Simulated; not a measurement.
Nudged elastic band run: H₆OSi₂

input.yaml

```yaml
crystal:
  periodic: [false, false, false]
  atoms:
    - { symbol: Si, position_ang: [0.197021, -0.036558, 0.155702] }
    - { symbol: H, position_ang: [0.317013, 0.014449, 1.622169] }
    - { symbol: H, position_ang: [1.490183, 0.319988, -0.449745] }
    - { symbol: O, position_ang: [-0.937266, 1.01451, -0.336022] }
    - { symbol: Si, position_ang: [-2.370227, 1.412584, -0.985073] }
    - { symbol: H, position_ang: [-3.468922, 0.818434, -0.201886] }
    - { symbol: H, position_ang: [-2.505312, 2.877087, -0.97889] }
    - { symbol: H, position_ang: [-2.456092, 0.920708, -2.372127] }
    - { symbol: H, position_ang: [-0.164599, -1.408303, -0.249627] }
basis:
  gaussian: { orbitals: def2-mTZVP }
hamiltonian:
  xc: hf
neb:
  order_check: false
  images: 7
  f_tol: 0.03
  max_iterations: 60
  final_atoms:
    - { symbol: Si, position_ang: [-0.00621047, -0.74353029, -1.42033137] }
    - { symbol: H, position_ang: [1.01124523, 0.54604675, 1.96353394] }
    - { symbol: H, position_ang: [1.47154582, 1.0083386, 1.63070805] }
    - { symbol: O, position_ang: [-1.02923663, 0.51192373, -1.62828401] }
    - { symbol: Si, position_ang: [-2.36505031, 1.31811348, -1.13662049] }
    - { symbol: H, position_ang: [-2.93831146, 0.6713478, 0.05842208] }
    - { symbol: H, position_ang: [-1.99716199, 2.70691238, -0.81884447] }
    - { symbol: H, position_ang: [-3.35805751, 1.31063756, -2.22330392] }
    - { symbol: H, position_ang: [-0.68696368, -1.39689101, -0.22077882] }
  initial_path:
    images:
      - { positions_ang: [[0.197021, -0.036558, 0.155702], [0.317013, 0.014449, 1.622169], [1.490183, 0.319988, -0.449745], [-0.937266, 1.01451, -0.336022], [-2.370227, 1.412584, -0.985073], [-3.468922, 0.818434, -0.201886], [-2.505312, 2.877087, -0.97889], [-2.456092, 0.920708, -2.372127], [-0.164599, -1.408303, -0.249627]] }
      - { positions_ang: [[0.14747845, -0.02732104, 0.11767384], [0.48707971, 0.01201576, 1.54905522], [1.51293289, 0.24011459, -0.21089589], [-0.9005229, 1.10336248, -0.39256028], [-2.37736273, 1.41577188, -0.99975238], [-3.40485274, 0.7753463, -0.18023645], [-2.59368581, 2.8605693, -0.9962118], [-2.47331623, 0.90731141, -2.3758299], [-0.29595163, -1.35427168, -0.30674137]] }
      - { positions_ang: [[0.0979359, -0.01808407, 0.07964568], [0.65714641, 0.00958251, 1.47594145], [1.53568277, 0.16024118, 0.02795322], [-0.86377979, 1.19221496, -0.44909855], [-2.38449846, 1.41895977, -1.01443177], [-3.34078348, 0.73225859, -0.1585869], [-2.68205963, 2.8440516, -1.01353359], [-2.49054046, 0.89391483, -2.3795328], [-0.42730427, -1.30024037, -0.36385573]] }
      - { positions_ang: [[0.04839335, -0.00884711, 0.04161751], [0.82721312, 0.00714927, 1.40282767], [1.55843266, 0.08036778, 0.26680233], [-0.82703669, 1.28106744, -0.50563683], [-2.39163419, 1.42214765, -1.02911115], [-3.27671421, 0.68917089, -0.13693734], [-2.77043344, 2.8275339, -1.03085539], [-2.5077647, 0.88051824, -2.3832357], [-0.5586569, -1.24620905, -0.4209701]] }
      - { positions_ang: [[-0.0011492, 0.00038986, 0.00358935], [0.99727982, 0.00471602, 1.32971389], [1.58118254, 0.00049437, 0.50565144], [-0.79029359, 1.36991991, -0.56217511], [-2.39876992, 1.42533553, -1.04379053], [-3.21264495, 0.64608319, -0.11528779], [-2.85880725, 2.81101619, -1.04817719], [-2.52498893, 0.86712165, -2.3869386], [-0.69000953, -1.19217773, -0.47808446]] }
      - { positions_ang: [[-0.00241452, -0.18559018, -0.35239083], [1.00077117, 0.14004871, 1.48816891], [1.55377336, 0.25245543, 0.78691559], [-0.85002935, 1.15542087, -0.82870234], [-2.39034001, 1.39853002, -1.06699802], [-3.14406158, 0.65239934, -0.07186032], [-2.64339594, 2.78499024, -0.99084401], [-2.73325607, 0.97800063, -2.34602993], [-0.68924807, -1.24335605, -0.41375805]] }
      - { positions_ang: [[-0.00367983, -0.37157022, -0.70837101], [1.00426252, 0.27538139, 1.64662392], [1.52636418, 0.50441649, 1.06817975], [-0.90976511, 0.94092182, -1.09522956], [-2.38191011, 1.3717245, -1.09020551], [-3.07547821, 0.65871549, -0.02843286], [-2.42798462, 2.75896428, -0.93351083], [-2.94152322, 1.08887961, -2.30512126], [-0.68848661, -1.29453437, -0.34943164]] }
      - { positions_ang: [[-0.00494515, -0.55755025, -1.06435119], [1.00775388, 0.41071407, 1.80507893], [1.498955, 0.75637754, 1.3494439], [-0.96950087, 0.72642278, -1.36175679], [-2.37348021, 1.34491899, -1.113413], [-3.00689484, 0.66503165, 0.01499461], [-2.21257331, 2.73293833, -0.87617765], [-3.14979037, 1.19975859, -2.26421259], [-0.68772514, -1.34571269, -0.28510523]] }
      - { positions_ang: [[-0.00621047, -0.74353029, -1.42033137], [1.01124523, 0.54604675, 1.96353394], [1.47154582, 1.0083386, 1.63070805], [-1.02923663, 0.51192373, -1.62828401], [-2.36505031, 1.31811348, -1.13662049], [-2.93831146, 0.6713478, 0.05842208], [-1.99716199, 2.70691238, -0.81884447], [-3.35805751, 1.31063756, -2.22330392], [-0.68696368, -1.39689101, -0.22077882]] }
```

Run as:

```bash
$ dft run input.yaml --threads 2 --pin off --max-ram 3072MiB --backend cpu --events-out ev --progress --plain --runs-dir out
```

Output, in part (warnings, iteration lines, the closing report on the highest movable image, with atoms numbered from 0):

```
NEB end point (image 0): max|allowed force component| = 1.129e-2 eV/Å (the criterion of neb.relax_end_points is 1.000e-2)
NEB end point (image 8): max|allowed force component| = 2.064e-2 eV/Å (the criterion of neb.relax_end_points is 1.000e-2)
NEB iter   1: max|band force component| = 8.219e0 eV/Å  barrier→ = 5.8733 eV  barrier← = 3.5804 eV  Δτ_max = 0.2000 Å  (327 SCF iters)
NEB iter   2: max|band force component| = 3.229e0 eV/Å  barrier→ = 4.3360 eV  barrier← = 2.0431 eV  Δτ_max = 0.2000 Å  (229 SCF iters)
NEB iter   3: max|band force component| = 1.778e0 eV/Å  barrier→ = 3.9457 eV  barrier← = 1.6528 eV  Δτ_max = 0.1992 Å  (235 SCF iters)
NEB iter   4: max|band force component| = 1.697e0 eV/Å  barrier→ = 4.2494 eV  barrier← = 1.9565 eV  Δτ_max = 0.1020 Å  (232 SCF iters)
NEB iter   5: max|band force component| = 8.874e-1 eV/Å  barrier→ = 3.8831 eV  barrier← = 1.5902 eV  Δτ_max = 0.2000 Å  (239 SCF iters)
NEB iter   6: max|band force component| = 1.083e0 eV/Å  barrier→ = 3.2274 eV  barrier← = 0.9345 eV  Δτ_max = 0.1000 Å  (229 SCF iters)
NEB iter   7: max|band force component| = 5.860e-1 eV/Å  barrier→ = 3.1011 eV  barrier← = 0.8082 eV  Δτ_max = 0.0726 Å  (229 SCF iters)
NEB iter   8: max|band force component| = 2.140e0 eV/Å  barrier→ = 3.1310 eV  barrier← = 0.8381 eV  CI = image 4  Δτ_max = 0.1007 Å  (232 SCF iters)
NEB iter   9: max|band force component| = 2.321e0 eV/Å  barrier→ = 3.2347 eV  barrier← = 0.9418 eV  CI = image 4  Δτ_max = 0.2000 Å  (233 SCF iters)
NEB iter  10: max|band force component| = 3.788e0 eV/Å  barrier→ = 4.0944 eV  barrier← = 1.8015 eV  CI = image 4  Δτ_max = 0.0999 Å  (222 SCF iters)
NEB iter  11: max|band force component| = 2.885e0 eV/Å  barrier→ = 4.0330 eV  barrier← = 1.7401 eV  CI = image 4  Δτ_max = 0.2000 Å  (230 SCF iters)
NEB iter  12: max|band force component| = 2.054e0 eV/Å  barrier→ = 3.9847 eV  barrier← = 1.6919 eV  CI = image 4  Δτ_max = 0.2000 Å  (223 SCF iters)
NEB iter  13: max|band force component| = 6.998e-1 eV/Å  barrier→ = 3.9690 eV  barrier← = 1.6761 eV  CI = image 4  Δτ_max = 0.1958 Å  (218 SCF iters)
NEB iter  14: max|band force component| = 5.613e-1 eV/Å  barrier→ = 3.9289 eV  barrier← = 1.6360 eV  CI = image 4  Δτ_max = 0.1959 Å  (228 SCF iters)
NEB iter  15: max|band force component| = 4.171e-1 eV/Å  barrier→ = 3.9212 eV  barrier← = 1.6284 eV  CI = image 4  Δτ_max = 0.0703 Å  (216 SCF iters)
NEB iter  16: max|band force component| = 3.137e-1 eV/Å  barrier→ = 3.9151 eV  barrier← = 1.6223 eV  CI = image 4  Δτ_max = 0.1325 Å  (213 SCF iters)
NEB iter  17: max|band force component| = 3.988e-1 eV/Å  barrier→ = 3.9087 eV  barrier← = 1.6158 eV  CI = image 4  Δτ_max = 0.0676 Å  (220 SCF iters)
NEB iter  18: max|band force component| = 1.576e-1 eV/Å  barrier→ = 3.9051 eV  barrier← = 1.6123 eV  CI = image 4  Δτ_max = 0.1366 Å  (210 SCF iters)
NEB iter  19: max|band force component| = 6.241e-1 eV/Å  barrier→ = 3.9028 eV  barrier← = 1.6099 eV  CI = image 4  Δτ_max = 0.0668 Å  (210 SCF iters)
NEB iter  20: max|band force component| = 2.505e-1 eV/Å  barrier→ = 3.9017 eV  barrier← = 1.6088 eV  CI = image 4  Δτ_max = 0.1359 Å  (198 SCF iters)
NEB iter  21: max|band force component| = 1.178e0 eV/Å  barrier→ = 3.9008 eV  barrier← = 1.6079 eV  CI = image 4  Δτ_max = 0.0663 Å  (215 SCF iters)
NEB iter  22: max|band force component| = 3.538e-1 eV/Å  barrier→ = 3.9003 eV  barrier← = 1.6075 eV  CI = image 4  Δτ_max = 0.0640 Å  (202 SCF iters)
NEB iter  23: max|band force component| = 1.420e-1 eV/Å  barrier→ = 3.9002 eV  barrier← = 1.6073 eV  CI = image 4  Δτ_max = 0.0441 Å  (191 SCF iters)
NEB iter  24: max|band force component| = 1.318e-1 eV/Å  barrier→ = 3.9000 eV  barrier← = 1.6072 eV  CI = image 4  Δτ_max = 0.0783 Å  (189 SCF iters)
NEB iter  25: max|band force component| = 1.562e-1 eV/Å  barrier→ = 3.8999 eV  barrier← = 1.6071 eV  CI = image 4  Δτ_max = 0.0393 Å  (195 SCF iters)
NEB iter  26: max|band force component| = 1.366e-1 eV/Å  barrier→ = 3.8998 eV  barrier← = 1.6070 eV  CI = image 4  Δτ_max = 0.0394 Å  (191 SCF iters)
NEB iter  27: max|band force component| = 1.031e-1 eV/Å  barrier→ = 3.8998 eV  barrier← = 1.6069 eV  CI = image 4  Δτ_max = 0.0233 Å  (190 SCF iters)
NEB iter  28: max|band force component| = 6.384e-2 eV/Å  barrier→ = 3.8997 eV  barrier← = 1.6068 eV  CI = image 4  Δτ_max = 0.0380 Å  (183 SCF iters)
NEB iter  29: max|band force component| = 4.234e-2 eV/Å  barrier→ = 3.8996 eV  barrier← = 1.6067 eV  CI = image 4  Δτ_max = 0.0316 Å  (190 SCF iters)
NEB iter  30: max|band force component| = 5.897e-2 eV/Å  barrier→ = 3.8995 eV  barrier← = 1.6066 eV  CI = image 4  Δτ_max = 0.0158 Å  (191 SCF iters)
NEB iter  31: max|band force component| = 5.848e-2 eV/Å  barrier→ = 3.8994 eV  barrier← = 1.6065 eV  CI = image 4  Δτ_max = 0.0079 Å  (179 SCF iters)
NEB iter  32: max|band force component| = 4.564e-2 eV/Å  barrier→ = 3.8993 eV  barrier← = 1.6064 eV  CI = image 4  Δτ_max = 0.0079 Å  (177 SCF iters)
NEB iter  33: max|band force component| = 3.318e-2 eV/Å  barrier→ = 3.8992 eV  barrier← = 1.6064 eV  CI = image 4  Δτ_max = 0.0079 Å  (176 SCF iters)
NEB iter  34: max|band force component| = 2.502e-2 eV/Å  barrier→ = 3.8992 eV  barrier← = 1.6063 eV  CI = image 4  Δτ_max = 0.0000 Å  (420 SCF iters)
Total energy: -17855.77639340 eV, -656.1876793776 hartree
Atom 0 at     0.347756    -0.169724    -0.436492 Å, force    -0.000841    -0.002837     0.000297 eV/Å
Atom 1 at     0.203860     0.288221     1.198556 Å, force     0.001571     0.001895     0.001069 eV/Å
Atom 2 at     1.151722     0.528671     0.642376 Å, force    -0.000505     0.000646     0.001443 eV/Å
Atom 3 at    -0.802795     0.742598    -1.140513 Å, force     0.001869     0.000388    -0.008986 eV/Å
Atom 4 at    -2.309806     1.355391    -1.047915 Å, force    -0.001435    -0.000718     0.004435 eV/Å
Atom 5 at    -3.154621     0.503588    -0.190817 Å, force    -0.000558    -0.000789    -0.001289 eV/Å
Atom 6 at    -2.258989     2.712693    -0.478726 Å, force    -0.000233    -0.000472     0.001488 eV/Å
Atom 7 at    -2.880830     1.413946    -2.401817 Å, force     0.000896     0.001286     0.000013 eV/Å
Atom 8 at    -0.194497    -1.442485     0.059850 Å, force    -0.000763     0.000601     0.001530 eV/Å
Dipole moment:    -0.044203     0.013100     0.066041 e Å
```

The forces met the threshold. Neighbouring images differ by up to 3.9 eV, so the band resolves the path poorly. A vibrational analysis at the climbing image gives one clearly imaginary mode, 1727i cm⁻¹: a first-order saddle point. The orbitals stay closed-shell, which can raise the energy where a bond breaks towards radicals; this wasn't checked here.

Final band (atoms are numbered from 1 in the order of the input):

```tsv
image	path coordinate (Å)	energy (kJ/mol)	Si1–H2 (Å)	Si1–H3 (Å)	H2–H3 (Å)
0	0.00	0.0	1.47	1.47	2.40
1	1.28	0.0	1.47	1.47	2.40
2	2.56	-0.2	1.47	1.47	2.40
3	3.84	0.8	1.47	1.47	2.38
4	5.12	376.2	1.70	1.52	1.12
5	5.73	248.7	2.25	2.11	0.75
6	6.34	226.2	2.81	2.75	0.73
7	6.96	221.7	3.33	3.31	0.73
8	7.57	221.2	3.76	3.82	0.73
```

The run took 2.2 min on 2 threads of Arm Neoverse V2, on a shared host, peak memory 0.15 GiB.
